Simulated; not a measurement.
## Mixing energy, order and entropy in NiRh

The calculation used an electronic-structure code, DFT PBE, scalar-relativistic, plane waves, PAW.

Settings: cutoff 420 eV, Γ-centred mesh 5×5×6 on the computed 16-atom cell, Gaussian smearing of 0.10 eV; collinear spin from starting moments 0.68 0.54 0.68 0.54 0.51 0.51 0.51 0.51 0.25 0.25 0.29 0.26 0.25 0.29 0.26 0.25 μB.

Cells of 16 atoms on a fcc lattice, 8 Rh, 8 Ni, each occupation relaxed without symmetry on a coarser mesh and computed once more. α is the first-shell Warren–Cowley parameter of unlike pairs (negative: unlike neighbours in excess, 0: random). ΔH counts from the elements in their standard crystals.

```tsv
cell	α	ΔH (meV/atom)	V (Å³/atom)	rms shift from sites (Å)
1	0.00	46	12.60	0.03
2	-0.21	50	12.63	0.02
```

**Question.** Weigh the mixing energy against the ideal entropy.

**Answer.** Ideal mixing gives S = −k_B Σ x ln x = 0.693 k_B per atom (5.8 J/(mol K)), worth 60 meV/atom at 1000 K. The cell nearest to random, 1, has ΔH = 46 meV/atom. Against the pure elements it breaks even at T = ΔH/S = 780 K; above that the solution beats the pure elements, but parting into two partly mixed solutions pays up to a higher temperature (2ΔH/k_B, 1.4 times as high, for a regular binary solution at equal shares), and compounds may beat both. ΔH includes the cost of putting the elements on this lattice where they prefer another, and what the coarser relaxation leaves, which can only raise it; vibrational entropy is left out. An error of 8 meV/atom in ΔH, as mesh and relaxation can leave, moves such a temperature by 130 K.

**Question.** Does the alloy prefer like or unlike neighbours?

**Answer.** Across α from -0.21 to 0.00 the energy spans 4 meV/atom, a slope of -19 meV/atom per unit of α. That is within the noise of mesh and relaxation (about 8 meV/atom), so these cells show no preference.

The final mesh leaves forces up to 0.04 eV/Å and stresses up to 0.6 GPa.

Cost: 4 runs of about 110 core-minutes in all (earlier runs that led there not counted), on Arm Neoverse V2 (shared hosts).